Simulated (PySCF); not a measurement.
Compound: 1,3,5-trioxane, C3H6O3.
Atom-mapped SMILES: `[CH2:1]1[O:2][CH2:3][O:4][CH2:5][O:6]1` (hydrogens: H7, H8 on C1; H9, H10 on C3; H11, H12 on C5)

The same species was optimised twice, with GFN2-xTB and with PBE0-D3(BJ)/def2-SVP (PySCF), and the same property calculations (PySCF, gas phase) were run on both structures.

```csv
coordinate,GFN2-xTB,PBE0-D3(BJ)/def2-SVP,change
C5–O6 (Å),1.400,1.394,-0.006
C1–O2 (Å),1.400,1.394,-0.006
C1–O6 (Å),1.400,1.394,-0.006
C3–O4 (Å),1.399,1.394,-0.005
O2–C3 (Å),1.399,1.394,-0.005
O4–C5 (Å),1.399,1.394,-0.005
O2–C1–O6 (°),112.1,111.5,-0.6
O2–C3–O4 (°),112.1,111.6,-0.5
O4–C5–O6 (°),112.1,111.6,-0.5
C1–O6–C5 (°),110.1,110.0,-0.1
C1–O2–C3 (°),110.0,110.0,0.0
C3–O4–C5 (°),110.0,110.0,0.0
```

Rotational constants: A = 5319, B = 5318, C = 2948 MHz (GFN2-xTB) against A = 5362, B = 5360, C = 2978 MHz (PBE0-D3(BJ)/def2-SVP). Point groups within 0.08 Å: C3v and C3v.

On the GFN2-xTB structure: lowest singlet, TDDFT (eV) 8.05 [CAM-B3LYP/def2-SVPD]; lowest triplet, Tamm–Dancoff (eV) 7.76 [CAM-B3LYP/def2-SVPD]; isotropic polarisability (au) 47.2 [CAM-B3LYP/def2-SVPD]; HOMO (eV) -9.65 [CAM-B3LYP/def2-SVPD]; LUMO (eV) 1.34 [CAM-B3LYP/def2-SVPD]; dipole (D) 2.09 [CAM-B3LYP/def2-SVPD]; HOMO (eV) -8.05 [PBE0/pcSseg-1]; LUMO (eV) 1.59 [PBE0/pcSseg-1]; dipole (D) 1.94 [PBE0/pcSseg-1]; GIAO shielding of C1/C3/C5 (mean) (ppm) 90.7 [PBE0/pcSseg-1]; GIAO shielding of O2/O4/O6 (mean) (ppm) 233.8 [PBE0/pcSseg-1].

Task: What do these properties become on the PBE0-D3(BJ)/def2-SVP structure?

Result: 
```csv
property,level,on GFN2-xTB,on PBE0-D3(BJ)/def2-SVP,change
"lowest singlet, TDDFT (eV)",CAM-B3LYP/def2-SVPD,8.05,8.08,+0.03
"lowest triplet, Tamm–Dancoff (eV)",CAM-B3LYP/def2-SVPD,7.76,7.78,+0.02
isotropic polarisability (au),CAM-B3LYP/def2-SVPD,47.2,47.2,0.0
HOMO (eV),CAM-B3LYP/def2-SVPD,-9.65,-9.68,-0.03
LUMO (eV),CAM-B3LYP/def2-SVPD,1.34,1.34,0.00
dipole (D),CAM-B3LYP/def2-SVPD,2.09,2.09,0.00
"energy, GFN2-xTB geometry as zero (kcal/mol)",CAM-B3LYP/def2-SVPD,0.0,0.0,0.0
HOMO (eV),PBE0/pcSseg-1,-8.05,-8.08,-0.03
LUMO (eV),PBE0/pcSseg-1,1.59,1.59,0.00
dipole (D),PBE0/pcSseg-1,1.94,1.95,+0.01
"energy, GFN2-xTB geometry as zero (kcal/mol)",PBE0/pcSseg-1,0.0,0.1,+0.1
GIAO shielding of C1/C3/C5 (mean) (ppm),PBE0/pcSseg-1,90.7,90.3,-0.4
GIAO shielding of O2/O4/O6 (mean) (ppm),PBE0/pcSseg-1,233.8,233.4,-0.4
```

The heavy atoms differ by 0.008 Å rms after alignment. Among bonds between heavy atoms C1–O2, C1–O6, O2–C3, C3–O4, O4–C5 and C5–O6 change most and about equally (-0.006 to -0.005 Å). Changes are differences of the printed values. Neither structure is proved a minimum here.

Wall time of the runs with 12 atoms in the input: PBE0/pcSseg-1 NMR shielding (2 runs), 9.4 to 12 s each; PBE0-D3(BJ)/def2-SVP geometry optimisation, 17 s; TDDFT CAM-B3LYP/def2-SVPD (2 runs), 25 s to 1.7 min each. They ran on one thread (processor not recorded). The times give a sense of scale, and aren't a controlled comparison.
